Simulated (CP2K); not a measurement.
# C2H6Si (SMILES CC[SiH]) at PM3

What is the vertical singlet–triplet gap of C2H6Si at PM3? 

The results are computed with CP2K 2026.2.

2 further runs of the same task are left out: 2 set aside as unsound or not needed. Runs told in other sessions of the task aren't counted.

## Step 1: The system as given

The species is C2H6Si (9 atoms), meant as a singlet with charge 0. As SMILES, `CC[SiH]`. Geometry: relaxed at PBE0-D4/def2-TZVP. This is one conformer, not always the lowest.

Bond lengths: C1–C2 1.524 Å, C2–Si3 1.891 Å, C1–H4 1.094 Å, C1–H5 1.092 Å, C1–H6 1.092 Å, C2–H7 1.095 Å, C2–H8 1.111 Å, Si3–H9 1.532 Å. Some angles: C1–C2–Si3 121.0°, C1–C2–H7 111.7°, C1–C2–H8 109.8°, Si3–C2–H7 110.3°, Si3–C2–H8 97.9°, C2–C1–H4 112.0°, C2–C1–H5 111.1°, C2–C1–H6 110.9°, C2–Si3–H9 94.7°, H7–C2–H8 104.1°.

## Step 2: A single-point energy at PM3

molecule.pdb

```
HETATM    1 C    MOL A   1      -0.594   0.496  -0.563  1.00  0.00           C
HETATM    2 C    MOL A   1       0.423  -0.564  -0.159  1.00  0.00           C
HETATM    3 Si   MOL A   1       1.475  -0.359   1.399  1.00  0.00          SI
HETATM    4 H    MOL A   1      -1.209   0.173  -1.408  1.00  0.00           H
HETATM    5 H    MOL A   1      -0.098   1.423  -0.860  1.00  0.00           H
HETATM    6 H    MOL A   1      -1.258   0.736   0.270  1.00  0.00           H
HETATM    7 H    MOL A   1       1.051  -0.865  -1.004  1.00  0.00           H
HETATM    8 H    MOL A   1      -0.103  -1.498   0.133  1.00  0.00           H
HETATM    9 H    MOL A   1       0.401   0.411   2.175  1.00  0.00           H
END
```

mol.inp

```
&GLOBAL
  PROJECT_NAME mol
  RUN_TYPE ENERGY
  PRINT_LEVEL MEDIUM
&END GLOBAL
&FORCE_EVAL
  METHOD Quickstep
  &DFT
    CHARGE 0
    MULTIPLICITY 1
    &QS
      METHOD PM3
      EPS_DEFAULT 1.0E-10
      &SE
        &COULOMB
          CUTOFF [angstrom] 50
          RC_RANGE [angstrom] 0
        &END COULOMB
        &EXCHANGE
          CUTOFF [angstrom] 50
          RC_RANGE [angstrom] 0
        &END EXCHANGE
      &END SE
    &END QS
    &POISSON
      PERIODIC NONE
      POISSON_SOLVER ANALYTIC
    &END POISSON
    &SCF
      SCF_GUESS ATOMIC
      EPS_SCF 1.0E-07
      MAX_SCF 150
      &DIAGONALIZATION
        ALGORITHM STANDARD
      &END DIAGONALIZATION
      &MIXING
        METHOD DIRECT_P_MIXING
        ALPHA 0.4
      &END MIXING
    &END SCF
    &PRINT
      &MOMENTS
        PERIODIC F
        REFERENCE COM
        MAX_MOMENT 1
      &END MOMENTS
      &MO ON
        ENERGIES T
        OCCUPATION_NUMBERS T
        NDIGITS 6
        &EACH
          QS_SCF 0
        &END EACH
        ADD_LAST NUMERIC
      &END MO
      &HIRSHFELD OFF
      &END HIRSHFELD
    &END PRINT
  &END DFT
  &SUBSYS
    &CELL
      ABC [angstrom] 18.7 18.9 19.6
      PERIODIC NONE
    &END CELL
    &TOPOLOGY
      COORD_FILE_NAME molecule.pdb
      COORD_FILE_FORMAT PDB
      CONN_FILE_FORMAT OFF
      &CENTER_COORDINATES
      &END CENTER_COORDINATES
    &END TOPOLOGY
  &END SUBSYS
&END FORCE_EVAL
```

On the command line:

```
OMP_NUM_THREADS=1 cp2k.psmp mol.inp > mol.out
```

Standard output:

```text
CP2K| version string:                                       CP2K version 2026.2
[...]
 GLOBAL| Method name                                                        CP2K
[...]
 GLOBAL| Run type                                                         ENERGY
[...]
                             - Atoms:                                          9
[...]
                             - Spherical basis functions:                     18
[...]
 Number of electrons:                                                         18
[...]
     1 P_Mix/Diag. 0.40E+00    0.0     0.81462714        -9.9863335940 -9.99E+00
[...]
    18 DIIS/Diag.  0.27E-07    0.0     0.00000007       -14.6918232016 -8.88E-14
  *** SCF run converged in    18 steps ***
  Core-core repulsion energy [eV]:                            814.41718556124272
  Core Hamiltonian energy [eV]:                              -577.10370479793369
  Two-electron integral energy [eV]:                        -1274.19664291209801
  Electronic energy [eV]:                                   -1214.20202625398269
  Total energy [eV]:                                         -399.78484069273992
  Atomic reference energy [eV]:                               401.76532953922055
  Heat of formation [kcal/mol]:                                45.67116139332540
[...]
 SE_DIPOLE| Moment [Debye]          1.35219129      -0.05573032       0.81219106
 SE_DIPOLE| Derivative [a.u.]       0.00000000       0.00000000       0.00000000
 ENERGY| Total FORCE_EVAL ( QS ) energy [hartree]            -14.691823201649335
[...]
```

Run time: 1.1 s. Hardware: 1 thread of Intel Xeon Platinum 8259CL at 2.50GHz (Skylake/Cascade Lake), shared host; peak memory 0.19 GiB.

## Step 3: The triplet at the same level

molecule.pdb is that of step 2.

gas.inp

```
&force_eval
  method QUICKSTEP
  &dft
    multiplicity 3
    unrestricted_kohn_sham T
    &qs
      method PM3
      eps_default 1.0E-10
      &se
        &coulomb
          cutoff [angstrom] 50
          rc_range [angstrom] 0
        &end
        &exchange
          cutoff [angstrom] 50
          rc_range [angstrom] 0
        &end
      &end
    &end
    &poisson
      periodic NONE
      poisson_solver ANALYTIC
    &end
    &scf
      scf_guess ATOMIC
      eps_scf 1.0E-07
      max_scf 150
      &diagonalization
        algorithm STANDARD
      &end
      &mixing
        method DIRECT_P_MIXING
        alpha 0.4
      &end
    &end
    &print
      &moments
        periodic F
        reference COM
        max_moment 1
      &end
      &mo ON
        energies T
        occupation_numbers T
        ndigits 6
        &each
          qs_scf 0
        &end
        add_last NUMERIC
      &end
      &hirshfeld OFF
      &end
    &end
  &end
  &subsys
    &cell
      abc 18.7 18.9 19.6
      periodic NONE
    &end
    &topology
      coord_file_name molecule.pdb
      coord_file_format PDB
      conn_file_format OFF
      &center_coordinates
      &end
    &end
  &end
&end
&global
  project gas
  run_type ENERGY
  print_level MEDIUM
&end
```

On the command line:

```
OMP_NUM_THREADS=1 cp2k.psmp -i gas.inp -o gas.out
```

Standard output:

```text
CP2K| version string:                                       CP2K version 2026.2
[...]
 GLOBAL| Method name                                                        CP2K
[...]
 GLOBAL| Run type                                                         ENERGY
[...]
                             - Atoms:                                          9
[...]
                             - Spherical basis functions:                     18
[...]
 Number of electrons:                                                         10
[...]
     1 P_Mix/Diag. 0.40E+00    0.0     0.40732241        -9.9863335940 -9.99E+00
[...]
    30 DIIS/Diag.  0.11E-06    0.0     0.00000010       -14.6800128281 -2.10E-13
  *** SCF run converged in    30 steps ***
  Core-core repulsion energy [eV]:                            814.41718556124272
  Core Hamiltonian energy [eV]:                              -574.86828411701163
  Two-electron integral energy [eV]:                        -1278.02473105746799
  Electronic energy [eV]:                                   -1213.88064964574573
  Total energy [eV]:                                         -399.46346408450290
  Atomic reference energy [eV]:                               401.76532953922055
  Heat of formation [kcal/mol]:                                53.08228262681051
[...]
 SE_DIPOLE| Moment [Debye]         -0.11361732       0.36310718       0.30792673
 SE_DIPOLE| Derivative [a.u.]       0.00000000       0.00000000       0.00000000
 ENERGY| Total FORCE_EVAL ( QS ) energy [hartree]            -14.680012828096444
[...]
```

Run time: 1.2 s. Hardware: 1 thread of Intel Xeon Platinum 8259CL at 2.50GHz (Skylake/Cascade Lake), shared host; peak memory 0.19 GiB.

## Step 4: What came out

At PM3:

```
                                        quantity          value
                           singlet: total energy   -14.69182 Eh
                          singlet: dipole moment         1.58 D
                            singlet: HOMO energy       -8.04 eV
                      singlet: heat of formation  45.7 kcal/mol
                           triplet: total energy   -14.68001 Eh
                          triplet: dipole moment         0.49 D
     triplet: HOMO energy (highest over α and β)       -7.79 eV
                      triplet: heat of formation  53.1 kcal/mol
vertical energy of the triplet above the singlet       0.321 eV
```

At this shape the triplet lies 0.32 eV (31.0 kJ/mol) above the singlet.
